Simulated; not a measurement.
# Two structures, one formula

The two ends of one reaction step of C₃H₇Cl, singlet (PBE0-D4/def2-TZVP).

A:

| atom | x (Å) | y (Å) | z (Å) |
| --- | --- | --- | --- |
| Cl1 | 0.2987 | -2.9644 | 0.3331 |
| C2 | 0.1042 | 0.4716 | -0.5488 |
| H3 | 0.0816 | 0.3854 | -1.6337 |
| C4 | -1.2146 | 0.5958 | 0.1293 |
| C5 | 1.2829 | 0.4500 | 0.0662 |
| H6 | 2.2100 | 0.3595 | -0.4879 |
| H7 | 1.3589 | 0.5395 | 1.1459 |
| H8 | 0.5825 | -1.7195 | 0.1058 |
| H9 | -1.8450 | -0.2723 | -0.0873 |
| H10 | -1.7547 | 1.4750 | -0.2344 |
| H11 | -1.1043 | 0.6794 | 1.2117 |

B:

Cl1  (-0.204, -2.043, -0.647)
C2  (-0.039, -0.252, -0.502)
H3  (-0.043, 0.102, -1.534)
C4  (-1.233, 0.298, 0.243)
C5  (1.280, 0.074, 0.158)
H6  (2.116, -0.345, -0.401)
H7  (1.405, 1.160, 0.208)
H8  (1.309, -0.323, 1.175)
H9  (-2.166, 0.035, -0.256)
H10  (-1.162, 1.388, 0.294)
H11  (-1.264, -0.093, 1.262)
(Å)

Computed with an electronic-structure code (basis: def2-TZVPP); correlated methods freeze the cores. B3LYP uses VWN-RPA correlation.

Q: Which structure is lower at CCSD(T), and by how much? (An estimate is asked for; the value comes from the calculation.)

A: By the calculation: B, by 17.41 kcal/mol (electronic energy, against the other). By their contacts, A is a complex of C₃H₆ (C=CC) + HCl and B is C₃H₇Cl (CC(C)Cl).

All methods give the same order:

| method | E(B) − E(A) (kcal/mol) |
| --- | --- |
| SPW92 | -22.88 |
| PBE-D4 | -17.80 |
| BLYP-D4 | -13.47 |
| r2SCAN-D4 | -18.89 |
| B97M-V | -17.80 |
| PBE0-D4 | -20.23 |
| B3LYP-D4 | -15.76 |
| r2SCAN0-D4 | -20.61 |
| BHLYP-D4 | -18.28 |
| CAM-B3LYP-D4 | -17.73 |
| wB97X-V | -20.78 |
| wB97M-V | -18.73 |
| B2PLYP | -16.58 |
| PBE-QIDH | -21.63 |
| RPA on PBE | -17.69 |
| HF | -16.18 |
| MP2 | -19.17 |
| CCSD | -17.59 |
| CCSD(T) | -17.41 |

No T1 diagnostic of these runs exceeds 0.009.

For scale, one of the runs: CCSD(T)/def2-TZVPP, 233 basis functions, launched by `dft run in.yaml --threads 4 --pin off --events-out ev --progress --plain --max-ram 9574MiB`. Hardware: 4 CPU threads of a Oxide Virtual Turin-like, shared host. Wall time 49 s; peak host memory 4.2 GiB.
